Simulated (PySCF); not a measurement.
# BClO (boron chloride oxide): r2SCAN/STO-3G

What is the vertical singlet–triplet gap of BClO (boron chloride oxide) at r2SCAN/STO-3G? Input form: a Python script.

The calculation is run with PySCF 2.14.0.

14 further runs of the same task are left out: 4 that didn't finish, 10 set aside as unsound or not needed.

## Step 1: The structure to begin with

BClO: 3 atoms, total charge 0, spin state singlet. As SMILES, `O=BCl`. The coordinates come from a GFN2-xTB relaxation.

Bond lengths: O1–B2 1.193 Å, B2–Cl3 1.639 Å. Angles: O1–B2–Cl3 179.9°.

## Step 2: A single-point energy at r2SCAN/STO-3G

Input file input.xyz:

```xyz
3

O      1.019560     0.606200     0.626990
B      0.113080     0.066620     0.069470
Cl    -1.132640    -0.672810    -0.696460
```

Input file job.py:

```python
from pyscf import gto, dft

molecule = gto.M(
    atom='input.xyz',
    max_memory=1860,
    verbose=3,
    basis='sto-3g',
)

calc0 = dft.RKS(molecule, xc='r2scan')
calc0.grids.level = 5
calc0.conv_tol = 1e-10
calc0.kernel()
if not calc0.converged:
    calc0 = calc0.newton().run(calc0.mo_coeff, calc0.mo_occ)

energy = calc0.e_tot
print('E(%s) = %.9f' % ('R2SCAN', energy))
```

On the command line:

```sh
OMP_NUM_THREADS=1 python job.py
```

The program printed:

```text
converged SCF energy = -553.937181715668
E(R2SCAN) = -553.937181716
```

Wall time 3.3 s (1 thread of Arm Neoverse V1, shared host); peak memory 0.19 GiB.

## Step 3: The triplet at the same level

Input file mol.xyz:

```xyz
3
BClO
O      1.019560     0.606200     0.626990
B      0.113080     0.066620     0.069470
Cl    -1.132640    -0.672810    -0.696460
```

Input file calc.py:

```python
from pyscf import gto, dft

mol = gto.M(
    atom='mol.xyz',
    max_memory=1860,
    basis='sto-3g',
    verbose=4,
    spin=2,
)

mf = dft.UKS(mol, xc='r2scan')
mf.conv_tol = 1e-10
mf.grids.level = 5
mf.kernel()
if not mf.converged:
    mf = mf.newton().run(mf.mo_coeff, mf.mo_occ)

etot = mf.e_tot
print('Final energy', etot)
```

On the command line:

```sh
OMP_NUM_THREADS=1 python calc.py
```

The program printed:

```text
PySCF version 2.14.0

[INPUT] num. atoms = 3
[INPUT] num. electrons = 30
[INPUT] charge = 0
[INPUT] spin (= nelec alpha-beta = 2S) = 2
[INPUT] symmetry False subgroup None
[INPUT] Mole.unit = angstrom
[INPUT] Symbol           X                Y                Z      unit          X                Y                Z       unit  Magmom
[INPUT]  1 O      1.019560000000   0.606200000000   0.626990000000 AA    1.926689167562   1.145551976711   1.184839382841 Bohr   0.0
[INPUT]  2 B      0.113080000000   0.066620000000   0.069470000000 AA    0.213690230166   0.125893554419   0.131279273874 Bohr   0.0
[INPUT]  3 Cl    -1.132640000000  -0.672810000000  -0.696460000000 AA   -2.140379397727  -1.271426633869  -1.316118656715 Bohr   0.0

nuclear repulsion = 70.6031021765182
number of shells = 11
number of NR pGTOs = 57
number of NR cGTOs = 19
basis = sto-3g
ecp = {}

[... 37 lines left out ...]
[... the frontier-level lines of each cycle are left out ...]
[... 7 lines left out ...]
[... 11 lines left out ...]
[... 11 lines left out ...]
[... 11 lines left out ...]
[... 11 lines left out ...]
[... 11 lines left out ...]
[... 5 lines left out ...]

cycle= 13 E= -553.643139406166  delta_E= -8.86e-10  |g|= 4.48e-06  |ddm|= 0.000178


cycle= 14 E= -553.643139406921  delta_E= -7.55e-10  |g|= 4.47e-06  |ddm|= 0.000152


cycle= 15 E= -553.643139407014  delta_E= -9.25e-11  |g|= 4.47e-06  |ddm|= 1.87e-05


Extra cycle  E= -553.643139407481  delta_E= -4.67e-10  |g|= 4.47e-06  |ddm|= 9.4e-05
converged SCF energy = -553.643139407481  <S^2> = 2.0041532  2S+1 = 3.0027675
Final energy -553.6431394074809
```

It took 8.1 s on 1 thread of Arm Neoverse V1, shared host; peak memory 0.21 GiB.

## Step 4: Summary of results

Level: r2SCAN/STO-3G.

| quantity | value |
| --- | --- |
| singlet: total energy | -553.93718 Eh |
| singlet: dipole moment | 0.50 D |
| singlet: HOMO energy | -6.52 eV |
| singlet: LUMO energy | 3.35 eV |
| singlet: HOMO–LUMO gap | 9.87 eV |
| triplet: total energy | -553.64314 Eh |
| triplet: dipole moment | 0.44 D |
| triplet: ⟨S²⟩ | 2.004 |
| vertical energy of the triplet above the singlet | 8.001 eV |

At this shape the triplet lies 8.00 eV (772 kJ/mol) above the singlet. In a minimal basis such a difference can be off by several eV, whatever the method. Mulliken charges (singlet) run from -0.21 on O1 to +0.31 on B2; they depend strongly on the basis. Mulliken charges (triplet) run from -0.09 on O1 to +0.17 on B2.
